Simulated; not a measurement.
Born–Oppenheimer molecular dynamics of FH5Si2 (8 atoms, charge 0, multiplicity 1). It goes on from the last frame of an earlier run, with new velocities.

Theory: RKS BLYP-D4/def2-SVP.

```yaml
ensemble: NVE (velocity Verlet)
time_step: 0.5 fs
steps_asked: 150
starting_velocities_drawn_for: 300 K
seed: 177504
```

First frame:

```xyz
8
Properties=species:S:1:pos:R:3
Si 0.028 0.024 0.035
F 0.622 -0.155 1.539
H 1.108 0.508 -0.874
H -0.973 1.169 0.036
Si -1.102 -1.882 -0.780
H -2.358 -2.182 0.048
H -1.532 -1.520 -2.157
H -0.178 -3.067 -0.934
```

Question: What does the run give?

Answer: All steps were run.

```yaml
steps_done: 150
time_covered: 75 fs
mean_temperature_over_the_second_half: 192 K
spread_of_the_potential_energy_over_the_second_half: 7.8 meV per atom
mean_potential_energy_of_the_second_half_above_the_start: 10.6 meV per atom
```

The conserved energy stayed within 0.21 meV per atom of its start (net change 0.095 meV per atom), so the integration is sound. A run of 0.075 ps of so small a system gives no equilibrium averages.

Question: What happens to the structure?

Answer: The same pairs are bonded in the first frame and the last. Pairs count as bonded within 1.25 times the sum of covalent radii (0.12 Å more for H–H). Another seed would give other details.

Question: How do temperature and energy run in time?

Answer: 
| time (fs) | T (K) | potential energy less start (eV) | conserved less start (meV/atom) |
| --- | --- | --- | --- |
| 0 | 300 | 0.000 | 0.00 |
| 6.5 | 255 | 0.035 | 0.01 |
| 13 | 231 | 0.054 | 0.07 |
| 19.5 | 95 | 0.160 | 0.18 |
| 26 | 91 | 0.164 | 0.19 |
| 32.5 | 215 | 0.066 | 0.09 |
| 39 | 275 | 0.020 | -0.01 |
| 45.5 | 292 | 0.006 | -0.02 |
| 52 | 207 | 0.073 | 0.08 |
| 58.5 | 92 | 0.163 | 0.18 |
| 65 | 102 | 0.155 | 0.19 |
| 71.5 | 184 | 0.090 | 0.09 |

Run time: 4.8 min on 1 thread of Arm Neoverse V1, on a shared host, peak memory 0.12 GiB.
